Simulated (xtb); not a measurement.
OSi, charge +2, singlet, geometry from GFN2-xTB of the parent state (a state made from the parent by changing its charge); GFN0-xTB in xtb.

Here is a job for xtb.
```
$ xtb mol.xyz --gfn 0 --chrg 2 --uhf 0 --json

# file mol.xyz
2

Si    -0.00000000    -0.00000000    -0.54858235
O      0.00000000     0.00000000     0.96001912
```

Output, abridged:

```
   ID    Z sym.   atoms
    1   14 Si     1
    2    8 O      2

           -------------------------------------------------
          |                Calculation Setup                |
           -------------------------------------------------

           -------------------------------------------------
          |                 G F N 0 - x T B                 |
           -------------------------------------------------

          ...................................................
          :                      SETUP                      :
          :.................................................:
          :  # basis functions                  14          :
          :  # atomic orbitals                  13          :
          :  # shells                            5          :
          :  # electrons                         8          :
          :  electronic temp.          300.0000000     K    :
          :  accuracy                    1.0000000          :
          :  -> integral cutoff          0.2500000E+02      :
          :  -> integral neglect         0.1000000E-07      :
          ...................................................

         :::::::::::::::::::::::::::::::::::::::::::::::::::::
         ::                     SUMMARY                     ::
         :::::::::::::::::::::::::::::::::::::::::::::::::::::
         :: total energy              -0.785380967479 Eh    ::
         :: gradient norm              0.091266577920 Eh/a0 ::
         :: HOMO-LUMO gap              1.935689411672 eV    ::
         ::.................................................::
         :: H0 energy                 -4.134809582431 Eh    ::
         :: repulsion energy           0.034361104290 Eh    ::
         :: electrostat energy         3.315180255976 Eh    ::
         :: -> Gsolv                   0.000000000000 Eh    ::
         ::    -> Gsasa                0.000000000000 Eh    ::
         ::    -> Gshift               0.000000000000 Eh    ::
         :: dispersion energy         -0.000112745314 Eh    ::
         :: short-range corr.          0.000000000000 Eh    ::
         :: add. restraining           0.000000000000 Eh    ::
         :: total charge               2.000000000000 e     ::
         :::::::::::::::::::::::::::::::::::::::::::::::::::::

           -------------------------------------------------
          |                Property Printout                |
           -------------------------------------------------

    * Orbital Energies and Occupations

         #    Occupation            Energy/Eh            Energy/eV
      -------------------------------------------------------------
         1        2.0000           -0.6834202             -18.5968
         2        2.0000           -0.4803976             -13.0723
         3        2.0000           -0.4517935             -12.2939
         4        2.0000           -0.4517935             -12.2939 (HOMO)
         5                         -0.3806582             -10.3582 (LUMO)
         6                         -0.3015128              -8.2046
         7                         -0.3015128              -8.2046
         8                         -0.1421021              -3.8668
         9                         -0.0765194              -2.0822
        10                         -0.0765194              -2.0822
        11                          0.0135741               0.3694
        12                          0.0135741               0.3694
        13                          0.3947793              10.7425
      -------------------------------------------------------------
                  HL-Gap            0.0711353 Eh            1.9357 eV
             Fermi-level            0.0000000 Eh            0.0000 eV

     #   Z          covCN         q      C6AA      α(0)
     1  14 Si       0.771     1.458   191.279    29.580
     2   8 O        0.771     0.542     9.468     4.128

 Mol. C6AA /au·bohr⁶  :        277.586030
 Mol. C8AA /au·bohr⁸  :      16791.929841
 Mol. α(0) /au        :         33.707462

Wiberg/Mayer (AO) data.
largest (>0.10) Wiberg bond orders for each atom

 ---------------------------------------------------------------------------
     #   Z sym  total        # sym  WBO       # sym  WBO       # sym  WBO
 ---------------------------------------------------------------------------
     1  14 Si   1.957 --     2 O    1.957
     2   8 O    1.957 --     1 Si   1.957
 ---------------------------------------------------------------------------

Topologies differ in total number of bonds
Writing topology from bond orders to xtbtopo.mol

 dipole moment from electron density (au)
     X       Y       Z
   0.0000  -0.0000  -5.6056  total (Debye):   14.248

           -------------------------------------------------
          | TOTAL ENERGY               -0.785380967479 Eh   |
          | GRADIENT NORM               0.091266577920 Eh/α |
          | HOMO-LUMO GAP               1.935689411672 eV   |
           -------------------------------------------------

normal termination of xtb
```
